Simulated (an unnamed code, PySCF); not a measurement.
This PySCF input computes a CCSD(T)/cc-pVDZ energy:

```python
from pyscf import gto, scf, mp, cc as ccmod

mol = gto.M(
    atom='''
    C    -0.15861997   -0.44840327    0.84420222
    N    -0.05110176    0.87639105    0.02017386
    C    -0.06304151   -0.43537575   -0.65724438
    H     0.92160219    1.19925050   -0.01676903
    H    -0.95121643   -0.63771648   -1.26523745
    H     0.86217217   -0.68803607    1.21639129
    H     0.85512331   -0.70556113   -1.19734895
    ''',
    basis='cc-pvdz',
    charge=-1,
    spin=0,
    verbose=4,
)

mf = scf.RHF(mol)
mf.conv_tol = 1e-10
mf.max_cycle = 100
mf.kernel()
mp2 = mp.MP2(mf, frozen=3).run()
cc = ccmod.CCSD(mf, frozen=3)
cc.max_cycle = 100
cc.kernel()
et = cc.ccsd_t()
print(f'E(CCSD(T)) = {cc.e_tot + et:.9f}')
```

**Question.** Write an input for the same energy in the unnamed code and say what it gives.

**Answer.** 
Unnamed-code input:
```yaml
crystal:
  periodic: [false, false, false]
  atoms:
    - {symbol: C, position_ang: [-0.15861997, -0.44840327, 0.84420222]}
    - {symbol: N, position_ang: [-0.05110176, 0.87639105, 0.02017386]}
    - {symbol: C, position_ang: [-0.06304151, -0.43537575, -0.65724438]}
    - {symbol: H, position_ang: [0.92160219, 1.19925050, -0.01676903]}
    - {symbol: H, position_ang: [-0.95121643, -0.63771648, -1.26523745]}
    - {symbol: H, position_ang: [0.86217217, -0.68803607, 1.21639129]}
    - {symbol: H, position_ang: [0.85512331, -0.70556113, -1.19734895]}
basis:
  gaussian:
    orbitals: cc-pVDZ
total_charge: -1
magnetization: {spin_polarized: false}
correlation: {method: ccsd_t, electrons: outside_noble_gas}
```
It gives -132.85508 Eh, and PySCF -132.85508 Eh, a difference of 0.00 mEh.

It need not be the lowest isomer of its formula. Whether it binds its extra electron was not tested at this geometry.
